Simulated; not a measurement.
A nudged elastic band was laid between two geometries of C2H7Al (10 atoms, charge 0, multiplicity 1).

These are results of RKS PBE0-D4/6-31G* in the program, not measurements.

```json
{
  "movable images": "5",
  "climbing image": "yes",
  "spring": "5.0 eV/Å²",
  "optimiser": "quadratic models (default)",
  "start path": "through a guess of the saddle point",
  "force threshold": "0.05 eV/Å",
  "iteration limit": "60",
  "end points": "relaxed"
}
```

First end point:

```xyz
10
Properties=species:S:1:pos:R:3
Al 0.463 0.013 -0.038
C 0.984 0.116 1.857
H 0.066 0.072 2.464
H 1.514 -0.817 2.107
C 1.830 1.327 2.263
H 2.086 1.312 3.331
H 2.772 1.369 1.704
H 1.305 2.271 2.069
H 0.972 1.095 -1.101
H -0.488 -1.168 -0.549
```

Last end point:

```xyz
10
Properties=species:S:1:pos:R:3
Al -0.677 0.750 -0.435
C 1.868 -0.106 1.405
H 0.961 -0.699 1.217
H 2.476 -0.690 2.105
C 1.530 1.260 1.984
H 0.946 1.173 2.905
H 2.436 1.835 2.202
H 0.941 1.871 1.280
H 2.431 -0.023 0.469
H -1.408 0.218 0.977
```

Q: What changes between the two ends?

A: Bonds broken: Al1–C2, Al1–H9. Bonds formed: C2–H9. C2H7Al becomes AlH + C2H6.

Q: What energy profile does the band end with?

A: The forces met the threshold. The highest image is number 4 of 0 to 6, 57.5 kcal/mol above the first end and 38.2 kcal/mol above the last; the last end lies 19.3 kcal/mol above the first. Neighbouring images differ by up to 2.3 eV, so the band resolves the path poorly. A vibrational analysis at the climbing image gives one clearly imaginary mode, 928i cm⁻¹: a first-order saddle point. The orbitals stay closed-shell, which can raise the energy where a bond breaks towards radicals; this wasn't checked here.

| image | path coordinate (Å) | energy (kcal/mol) | Al1–C2 (Å) | Al1–H9 (Å) | C2–H9 (Å) |
| --- | --- | --- | --- | --- | --- |
| 0 | 0.00 | 0.0 | 1.97 | 1.60 | 3.12 |
| 1 | 1.51 | 0.4 | 1.97 | 1.60 | 3.09 |
| 2 | 3.01 | 2.0 | 1.96 | 1.60 | 3.14 |
| 3 | 4.52 | 4.3 | 1.93 | 1.58 | 2.94 |
| 4 | 6.03 | 57.5 | 2.34 | 1.60 | 1.83 |
| 5 | 7.21 | 21.0 | 3.01 | 2.46 | 1.11 |
| 6 | 8.39 | 19.3 | 3.26 | 3.33 | 1.10 |

Q: What is the geometry of the highest image?

A: 
```xyz
10
Properties=species:S:1:pos:R:3
Al 0.327 0.709 -0.028
C 1.544 -0.195 1.751
H 0.813 -0.833 2.237
H 2.530 -0.634 1.639
C 1.467 1.240 1.985
H 0.696 1.553 2.689
H 2.423 1.735 2.180
H 1.196 1.906 0.975
H 1.548 -0.328 -0.076
H -1.039 0.437 0.757
```

The band took 21 iterations and roughly 4 core-minutes.

The run took 4.2 min on 1 thread of Arm Neoverse V1, with other jobs on the host, peak memory 0.12 GiB.
